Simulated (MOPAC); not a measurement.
**PM6-D3 run of SiNH4O (SMILES N[SiH]O)**

What is the vertical ionisation energy of SiNH4O at PM6-D3? 

The results are computed with MOPAC 23.2.5.

17 further runs of the same task are left out: 17 set aside as unsound or not needed.

### 1 Starting point

SiNH4O has 7 atoms, charge 0, and is taken as a doublet. As SMILES, `N[SiH]O`. Geometry: optimised at PM6-D3. This is one conformer, not always the lowest.

Bond lengths: N1–Si2 1.695 Å, Si2–O3 1.524 Å, N1–H4 1.008 Å, N1–H5 1.016 Å, Si2–H6 1.449 Å, O3–H7 0.913 Å. Angles: N1–Si2–O3 136.0°, N1–Si2–H6 110.1°, O3–Si2–H6 113.9°, Si2–N1–H4 126.9°, Si2–N1–H5 124.1°, Si2–O3–H7 175.2°, H4–N1–H5 109.0°.

### 2 Vibrational wavenumbers at PM6-D3

Contents of job.mop:

```
pm6-d3 uhf thermo(200,600,200) force doublet aux(precision=6) threads=1
PM6-D3 frequencies
N[SiH]O
N     -0.812291 1     0.792369 1    -0.479953 1
Si     0.227263 1    -0.122847 1     0.496948 1
O      1.604904 1    -0.754807 1     0.339469 1
H     -0.646052 1     1.090291 1    -1.428807 1
H     -1.722763 1     1.130351 1    -0.182428 1
H     -0.375040 1    -0.342081 1     1.796123 1
H      2.431346 1    -1.105557 1     0.174451 1
```

Started as:

```
$ mopac job.mop
```

job.out:

```text
MOPAC v23.2.5
PM6-D3 CALCULATION RESULTS
[...]
           Empirical Formula: H4 N O Si  =     7 atoms
      MOLECULAR POINT GROUP   :   Cs
[...]
 DIPOLE           X         Y         Z       TOTAL
 POINT-CHG.    -0.134     0.680    -0.000     0.693
 HYBRID        -0.499     0.527    -0.001     0.726
 SUM           -0.633     1.207    -0.002     1.363
          GRADIENT NORM =   0.01023
[...]
          ZERO POINT ENERGY      24.803 KCAL/MOL
[...]
 FREQUENCY           117.17         N 1 -- H 4         +38.6% (198.1%)      0.0%
[...]
 FREQUENCY           182.86         N 1 -- Si2         +30.0% (244.7%)      0.3%
[...]
 FREQUENCY          2095.04         Si2 -- H 6         +99.4% ( 99.9%)    100.0%
[...]
 FREQUENCY          2408.65         O 3 -- H 7         +99.6% ( 99.8%)    100.0%
[...]
 FREQUENCY          2777.39         N 1 -- H 5         +79.0% ( 90.4%)     99.4%
[...]
 FREQUENCY          2835.91         N 1 -- H 4         +80.8% ( 88.9%)     99.6%
[...]
   TEMP. (K)   PARTITION FUNCTION   H.O.F.    ENTHALPY  HEAT CAPACITY ENTROPY
                                   KCAL/MOL   CAL/MOLE    CAL/K/MOL  CAL/K/MOL
 298.00  VIB.     0.6214D+01                  1527.2385    11.0817     8.7553
         ROT.     0.2132D+05                   888.2803     2.9808    22.7882
         INT.     0.1325D+06                  2415.5188    14.0625    31.5434
         TRA.     0.4734D+27                  1480.4672     4.9680    38.2967
         TOT.                      -61.357    3895.9860    19.0305    69.8402
 200.00  VIB.     0.2747D+01                   628.5891     7.1176     5.1513
         ROT.     0.1172D+05                   596.1613     2.9808    21.5995
[...]
           FORCE CONSTANT IN CARTESIAN COORDINATES (Millidynes/A)
    ATOM   CHEMICAL       X               Y               Z
   NUMBER   SYMBOL  FORCE CONSTANT  FORCE CONSTANT  FORCE CONSTANT
      1       N        8.108338        5.533206        0.752759
      2      Si        7.100573        4.553454        0.242745
      3       O        2.650103        3.124891        0.690325
      4       H        2.094820        3.133218        0.141741
      5       H        1.888400        3.212505        0.108824
      6       H        0.560331        2.226979        0.042648
      7       H        1.612895        1.960587        0.271496
[...]
 * JOB ENDED NORMALLY *
[...]
```

It took 0.24 s on 1 thread of Arm Neoverse N1, shared host.

### 3 The singlet cation: the energy at PM6-D3

Contents of input.mop:

```
DISP CHARGE=1 1SCF PM6-D3 THREADS=1 AUX(PRECISION=6)
energy of H4NOSi

N     -0.812291 +1     0.792369 +1    -0.479953 +1
Si     0.227263 +1    -0.122847 +1     0.496948 +1
O      1.604904 +1    -0.754807 +1     0.339469 +1
H     -0.646052 +1     1.090291 +1    -1.428807 +1
H     -1.722763 +1     1.130351 +1    -0.182428 +1
H     -0.375040 +1    -0.342081 +1     1.796123 +1
H      2.431346 +1    -1.105557 +1     0.174451 +1
```

Started as:

```
$ mopac input.mop
```

input.out:

```text
MOPAC v23.2.5
PM6-D3 CALCULATION RESULTS
[...]
           Empirical Formula: H4 N O Si  =     7 atoms
      MOLECULAR POINT GROUP   :   Cs
[...]
     SCF FIELD WAS ACHIEVED
[...]
                              SUM =         85.42000 KCAL/MOL = FINAL HEAT OF FORMATION
          TOTAL ENERGY            =       -592.98572 EV
          ELECTRONIC ENERGY       =      -1402.85895 EV
          CORE-CORE REPULSION     =        809.87323 EV
          COSMO AREA              =         95.52 SQUARE ANGSTROMS
          COSMO VOLUME            =         80.76 CUBIC ANGSTROMS
          IONIZATION POTENTIAL    =         15.731091 EV
          HOMO LUMO ENERGIES (EV) =        -15.731 -6.293
          NO. OF FILLED LEVELS    =          9
          MOLECULAR WEIGHT        =         62.1232         POINT GROUP:  Cs
[...]
                             CARTESIAN COORDINATES
   1    N       -0.812291000     0.792369000    -0.479953000
   2   Si        0.227263000    -0.122847000     0.496948000
   3    O        1.604904000    -0.754807000     0.339469000
   4    H       -0.646052000     1.090291000    -1.428807000
   5    H       -1.722763000     1.130351000    -0.182428000
   6    H       -0.375040000    -0.342081000     1.796123000
   7    H        2.431346000    -1.105557000     0.174451000
           Empirical Formula: H4 N O Si  =     7 atoms
      MOLECULAR POINT GROUP   :   Cs
[...]
              NET ATOMIC CHARGES AND DIPOLE CONTRIBUTIONS
  ATOM NO.   TYPE          CHARGE      No. of ELECS.   s-Pop       p-Pop       d-Pop
    1          N          -0.557427        5.5574     1.47211     4.08532
    2         Si           0.954316        3.0457     0.98474     1.10588     0.95507
    3          O          -0.420446        6.4204     1.53860     4.88185
    4          H           0.266875        0.7331     0.73312
    5          H           0.294412        0.7056     0.70559
    6          H           0.078138        0.9219     0.92186
    7          H           0.384132        0.6159     0.61587
 DIPOLE           X         Y         Z       TOTAL
 POINT-CHG.    -0.518    -0.050     0.777     0.935
 HYBRID         0.474     0.245    -1.195     1.309
 SUM           -0.045     0.195    -0.419     0.464
[...]
 * JOB ENDED NORMALLY *
[...]
```

It took 0.04 s on 1 thread of Arm Neoverse N1, shared host.

### 4 Outcome

Level: PM6-D3.

```
                                          quantity           value
                  run 2, PM6-D3: heat of formation  -61.4 kcal/mol
         run 2, PM6-D3: lowest harmonic wavenumber        117 cm⁻¹
        run 2, PM6-D3: highest harmonic wavenumber       2836 cm⁻¹
                  run 2, PM6-D3: zero-point energy    103.8 kJ/mol
                      singlet cation: total energy    -21.79182 Eh
                       singlet cation: HOMO energy       -15.73 eV
                       singlet cation: LUMO energy        -6.29 eV
                     singlet cation: HOMO–LUMO gap         9.44 eV
                 singlet cation: dispersion energy    -2.34 kJ/mol
                 singlet cation: heat of formation   85.4 kcal/mol
vertical ionisation energy (to the singlet cation)        6.365 eV
```

In words: The vertical ionisation energy comes to 6.36 eV (614 kJ/mol). Only the singlet of the ionised species was computed; a triplet could lie lower. All 15 modes (run 2, PM6-D3) are real, so the shape is a minimum at this level.
